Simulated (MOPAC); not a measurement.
MOPAC input (AM1):

```
AM1 FORCE THERMO(298,298) PRECISE LET CHARGE=-1 GEO-OK AUX(PRECISION=9) THREADS=1
HO

O     0.00000000 1    0.00000000 1   -0.09468232 1
H    -0.00000000 1   -0.00000000 1    0.84929684 1
```

From the last part of the output:

```
     H    2   7.352961   7.352880

          HEAT OF FORMATION =     -14.120115 KCALS/MOLE

          ZERO POINT ENERGY       5.186 KCAL/MOL

           NORMAL COORDINATE ANALYSIS (Total motion = 1 Angstrom)

   Root No.       1

                 1 Sig

                3628.0

           1   -0.0593
           2    0.0000
           3    0.0000
           4    0.9407
           5   -0.0000
           6   -0.0000

           MASS-WEIGHTED COORDINATE ANALYSIS (NORMAL COORDINATES)

   Root No.       1

                 1 Sig

                3628.0

           1   -0.2434
           2    0.0000
           3    0.0000
           4    0.9699
           5   -0.0000
           6   -0.0000

          DESCRIPTION OF VIBRATIONS

 VIBRATION          1    1Sig        ATOM PAIR     ENERGY CONTRIBUTION    RADIAL
 FREQUENCY          3627.96         O 1 -- H 2        +100.0% (100.0%)    100.0%
 TRANSITION DIPOLE   0.8191
 TRAVEL (Ang.)       0.1400
 REDUCED MASS        0.9482
 EFFECTIVE MASS      1.3959
 FORCE CONSTANT      7.3530

      SYMMETRY NUMBER FOR POINT-GROUP C*v =  1

          SYSTEM IS A GROUND STATE

 HO

          MOLECULE IS LINEAR

          THERE ARE  1 GENUINE VIBRATIONS IN THIS SYSTEM
          THIS THERMODYNAMICS CALCULATION IS LIMITED TO
          MOLECULES WHICH HAVE NO INTERNAL ROTATIONS

                    CALCULATED THERMODYNAMIC PROPERTIES
                                          *
   TEMP. (K)   PARTITION FUNCTION   H.O.F.    ENTHALPY  HEAT CAPACITY ENTROPY
                                   KCAL/MOL   CAL/MOLE    CAL/K/MOL  CAL/K/MOL

 298.00  VIB.     0.1000D+01                     0.0003     0.0000     0.0000
         ROT.     0.1038D+02                   592.1869     1.9872     6.6372
         INT.     0.1038D+02                   592.1871     1.9872     6.6372
         TRA.     0.6781D+26                  1480.4672     4.9680    34.4352
         TOT.                      -14.120    2072.6543     6.9552    41.0724

   *: NOTE: HEATS OF FORMATION ARE RELATIVE TO THE
            ELEMENTS IN THEIR STANDARD STATE AT 298K
              (=  Standard Enthalpy of Formation).

            Hvib:  Zero-point energy is not included.
                   frequencies of less than zero cm-1 are not included.
            Hrot = (3/2)RT
            Htra = (3/2)RT + pV = (5/2)RT

            Heat capacity is Cp, not Cv

          For more information, see: HTTP://OpenMOPAC.net/Manual/thermochemistry.html

           FORCE CONSTANT IN CARTESIAN COORDINATES (Millidynes/A)

    ATOM   CHEMICAL       X               Y               Z
   NUMBER   SYMBOL  FORCE CONSTANT  FORCE CONSTANT  FORCE CONSTANT

      1       O        7.352960       -0.003466       -0.003466
      2       H        7.352960       -0.003466       -0.003466

 **********************
 *                    *
 * JOB ENDED NORMALLY *
 *                    *
 **********************

 == MOPAC DONE ==
```

The dipole moment of an ion depends on the origin.
